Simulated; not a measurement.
The gradient vanishes at this geometry of CH4.

```xyz
5

C      0.0000     0.0000     0.0000
H      1.0810     0.0000     0.0000
H      0.0000     1.0810     0.0000
H     -1.0810     0.0000     0.0000
H      0.0000    -1.0810     0.0000
```
Charge 0, spin multiplicity 1.

### Question
A frequency calculation with Hartree-Fock/def2-TZVP, restricted follows. What does it show?

### Answer
Saddle of order 4, 4915i, 1044i, 993i, 993i cm⁻¹. Harmonic wavenumbers (cm⁻¹): 4915i, 1044i, 993i, 993i, 1301, 3078, 3136, 3466, 3466. The lowest imaginary mode moves mainly H2, H3, H4, H5. Stepping along it and relaxing lowers the energy by 155.6 kcal/mol: the bonds are kept, in a shape that is tetrahedral (that point against this one: sorted bond angles differing by up to 71°), and the point group is then Td (minimum). At the first point, which is square planar, the 4915i mode is the out-of-plane puckering: one pair of opposite H atoms moves up and the other pair down.
